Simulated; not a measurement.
C2FO: where a starting geometry ends

The starting geometry of this gas-phase doublet was optimised with GFN2-xTB; its bonds are those of `FC1=[C]O1`.

```xyz
4

C    -0.7076   -1.1121   -0.9358
C    -0.3612   -0.1028   -0.1278
F    -0.4310    0.7693    0.8117
O     0.6057   -0.3321   -0.9918
```

Question: Predict what it relaxes into with B3LYP-D3(BJ)/def2-SVP.

Answer: A bond breaks, giving a structure given below by its coordinates. Contacts that open: C1–O4 (1.53 → 2.08 Å).

The energy falls by 0.45 eV over 9 steps:

```tsv
step	E − E(last) (eV)
1	0.452
2	0.393
3	0.317
4	0.134
5	0.049
6	0.004
7	0.001
8	0.000
9	0.000
```

Final geometry (Å):

```yaml
atoms:
  - { symbol: C, position_ang: [-0.9900, -1.1772, -0.8188] }
  - { symbol: C, position_ang: [-0.2209, -0.1396, -0.2565] }
  - { symbol: F, position_ang: [-0.4908, 0.6669, 0.7455] }
  - { symbol: O, position_ang: [0.8076, -0.1279, -0.9139] }
```

Frequencies at the end are all real (lowest 207 cm⁻¹). Open shells are spin-unrestricted. Run with an electronic-structure code, 17 s on 1 thread of Intel(R) Xeon(R) Platinum 8488C (Sapphire Rapids) (shared host).
